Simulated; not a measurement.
Input:

```yaml
crystal:
  periodic: [false, false, false]
  atoms:
    - { symbol: Si, position_ang: [-0.408212, 0.16075, 0.092638] }
    - { symbol: Si, position_ang: [-0.046944, -0.152098, 2.656632] }
    - { symbol: H, position_ang: [-1.013182, -0.676992, 3.671328] }
    - { symbol: H, position_ang: [1.116563, -1.078411, 2.575068] }
    - { symbol: H, position_ang: [0.420828, 1.187841, 3.111277] }
    - { symbol: H, position_ang: [1.07104, 0.501852, 0.186409] }
    - { symbol: "N", position_ang: [-0.825772, 1.48537, -0.907497] }
    - { symbol: H, position_ang: [-1.763024, 1.695584, -1.227765] }
    - { symbol: H, position_ang: [-0.12862, 2.171474, -1.173224] }
    - { symbol: H, position_ang: [-0.467426, -1.295977, -0.204436] }
    - { symbol: H, position_ang: [-2.075356, 0.081922, 0.485384] }
    - { symbol: H, position_ang: [-1.396193, 0.048187, 1.392287] }
basis:
  gaussian: { orbitals: "6-31G*" }
hamiltonian:
  xc: r2scan
  dispersion: d4
md:
  timestep: 0.5
  n_steps: 200
  ensemble: nve
  temperature: 300.0
  initial_velocities: maxwell_boltzmann
  seed: 2219
```

Launched with:

```bash
$ dft run input.yaml --threads 1 --pin off --max-ram 2048MiB --backend cpu --events-out ev --progress --plain --runs-dir out
```

Hardware: 1 thread of AMD EPYC 9R45 96-Core Processor (Zen 5) (shared host).

Q: Roughly how long does this run take, and how much memory?

A: 5.6 min, with a peak of 0.15 GiB, for 201 ionic steps.
